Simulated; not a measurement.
Isomers of C4H5Cl, relaxed with PBE0-D4/def2-TZVP; electronic energies, one conformer each and not always the lowest. Functionals use def2-TZVPP; CBS adds triple-zeta CCSD(T) − MP2 to the MP2 limit of def2-TZVPP and def2-QZVPP.

(1) Order them by energy at frozen-core CCSD(T)/CBS, lowest first. (Best estimate.)
A. `C=C=C(C)Cl`
B. `CC1=C(Cl)C1`
C. `CC=C=CCl`
D. `CC1(Cl)C=C1`
E. `ClC1C=CC1`
F. `C=CC(=C)Cl`

(2) How do B3LYP-D4, MP2/CBS(def2), B2PLYP, ωB97M-V place them (kJ/mol, against `C=CC(=C)Cl`)? (Estimate.)

Results:

(1) F (0.0 kJ/mol), E (42.4 kJ/mol), A (59.2 kJ/mol), C (66.7 kJ/mol), D (122.7 kJ/mol), B (136.9 kJ/mol).

(2) The calculation gave: 
```tsv
isomer	B3LYP-D4	MP2/CBS(def2)	B2PLYP	ωB97M-V
`C=C=C(C)Cl`	52.2	60.3	53.8	51.7
`CC1=C(Cl)C1`	137.8	124.1	132.8	126.9
`ClC1C=CC1`	57.8	36.2	51.4	36.8
`CC=C=CCl`	58.3	69.7	59.2	58.8
`CC1(Cl)C=C1`	131.5	110.2	126.8	113.7
```

B3LYP here is the variant with VWN-RPA as its local correlation; programs differ in this.

Wall times of runs on species here: PBE0-D4/def2-TZVP vibrational analysis (3 runs), 2.1 to 3.1 min each. They ran on 4 threads of Arm Neoverse N1 or virtual AMD Turin (where recorded). Some shared hosts; development build.
